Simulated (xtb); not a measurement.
C$_{2}$H$_{4}$Cl, charge +1, singlet, geometry from GFN2-xTB of the parent state (a state made from the parent by changing its charge); GFN0-xTB in xtb 6.7.1.

The xtb input:
```
$ xtb mol.xyz --gfn 0 --chrg 1 --uhf 0 --json

# file mol.xyz
7

C     -0.04236295     0.94301768     0.11643630
C      1.46068694     0.70302549    -0.00366344
Cl    -0.80766603    -0.77835367     0.01458756
H     -0.36931829     1.35703846    -0.87902207
H      1.94738318     1.68689299    -0.01568052
H      1.83394692     0.15833098     0.87083844
H      1.80836665     0.15349103    -0.90076143
```

What the program printed (banner, timings and long lists left out):

```
   ID    Z sym.   atoms
    1    6 C      1, 2
    2   17 Cl     3
    3    1 H      4-7

           -------------------------------------------------
          |                Calculation Setup                |
           -------------------------------------------------

           -------------------------------------------------
          |                 G F N 0 - x T B                 |
           -------------------------------------------------

          ...................................................
          :                      SETUP                      :
          :.................................................:
          :  # basis functions                  26          :
          :  # atomic orbitals                  25          :
          :  # shells                           15          :
          :  # electrons                        18          :
          :  electronic temp.          300.0000000     K    :
          :  accuracy                    1.0000000          :
          :  -> integral cutoff          0.2500000E+02      :
          :  -> integral neglect         0.1000000E-07      :
          ...................................................

         :::::::::::::::::::::::::::::::::::::::::::::::::::::
         ::                     SUMMARY                     ::
         :::::::::::::::::::::::::::::::::::::::::::::::::::::
         :: total energy              -8.869654371971 Eh    ::
         :: gradient norm              0.167168327277 Eh/a0 ::
         :: HOMO-LUMO gap              1.430128981022 eV    ::
         ::.................................................::
         :: H0 energy                -10.352580793664 Eh    ::
         :: repulsion energy           0.081580270061 Eh    ::
         :: electrostat energy         1.402297223258 Eh    ::
         :: -> Gsolv                   0.000000000000 Eh    ::
         ::    -> Gsasa                0.000000000000 Eh    ::
         ::    -> Gshift               0.000000000000 Eh    ::
         :: dispersion energy         -0.000951071626 Eh    ::
         :: short-range corr.          0.000000000000 Eh    ::
         :: add. restraining           0.000000000000 Eh    ::
         :: total charge               1.000000000000 e     ::
         :::::::::::::::::::::::::::::::::::::::::::::::::::::

           -------------------------------------------------
          |                Property Printout                |
           -------------------------------------------------

    * Orbital Energies and Occupations

         #    Occupation            Energy/Eh            Energy/eV
      -------------------------------------------------------------
         1        2.0000           -0.9699777             -26.3944
         2        2.0000           -0.6300810             -17.1454
         3        2.0000           -0.5976436             -16.2627
         4        2.0000           -0.5434305             -14.7875
         5        2.0000           -0.5358662             -14.5817
         6        2.0000           -0.5045685             -13.7300
         7        2.0000           -0.4905150             -13.3476
         8        2.0000           -0.4597043             -12.5092
         9        2.0000           -0.4445036             -12.0956 (HOMO)
        10                         -0.3919473             -10.6654 (LUMO)
        11                         -0.2448061              -6.6615
        12                         -0.1515358              -4.1235
        13                         -0.1110547              -3.0220
        14                         -0.0922596              -2.5105
        15                         -0.0861153              -2.3433
        16                         -0.0687874              -1.8718
        17                         -0.0625052              -1.7009
        18                         -0.0608383              -1.6555
        19                         -0.0584198              -1.5897
        20                          0.0367586               1.0003
       ...                                ...                  ...
        25                          0.3434738               9.3464
      -------------------------------------------------------------
                  HL-Gap            0.0525563 Eh            1.4301 eV
             Fermi-level            0.0000000 Eh            0.0000 eV

     #   Z          covCN         q      C6AA      α(0)
     1   6 C        2.766     0.204    25.009     8.164
     2   6 C        3.778    -0.434    33.711     8.372
     3  17 Cl       0.906     0.080    94.935    14.894
     4   1 H        0.918     0.222     0.996     1.561
     5   1 H        0.924     0.306     0.692     1.301
     6   1 H        0.924     0.320     0.653     1.263
     7   1 H        0.922     0.303     0.700     1.308

 Mol. C6AA /au·bohr⁶  :        576.350657
 Mol. C8AA /au·bohr⁸  :      17701.809297
 Mol. α(0) /au        :         36.863252

Wiberg/Mayer (AO) data.
largest (>0.10) Wiberg bond orders for each atom

 ---------------------------------------------------------------------------
     #   Z sym  total        # sym  WBO       # sym  WBO       # sym  WBO
 ---------------------------------------------------------------------------
     1   6 C    3.461 --     3 Cl   1.375     2 C    1.068     4 H    0.974
     2   6 C    3.970 --     1 C    1.068     5 H    0.970     6 H    0.970
                             7 H    0.931
     3  17 Cl   1.471 --     1 C    1.375
     4   1 H    0.996 --     1 C    0.974
     5   1 H    0.987 --     2 C    0.970
     6   1 H    0.988 --     2 C    0.970
     7   1 H    0.987 --     2 C    0.931
 ---------------------------------------------------------------------------

Topologies differ in total number of bonds
Writing topology from bond orders to xtbtopo.mol

 dipole moment from electron density (au)
     X       Y       Z
   0.0956   1.4520   0.1833  total (Debye):    3.728

           -------------------------------------------------
          | TOTAL ENERGY               -8.869654371971 Eh   |
          | GRADIENT NORM               0.167168327277 Eh/α |
          | HOMO-LUMO GAP               1.430128981022 eV   |
           -------------------------------------------------

normal termination of xtb
```
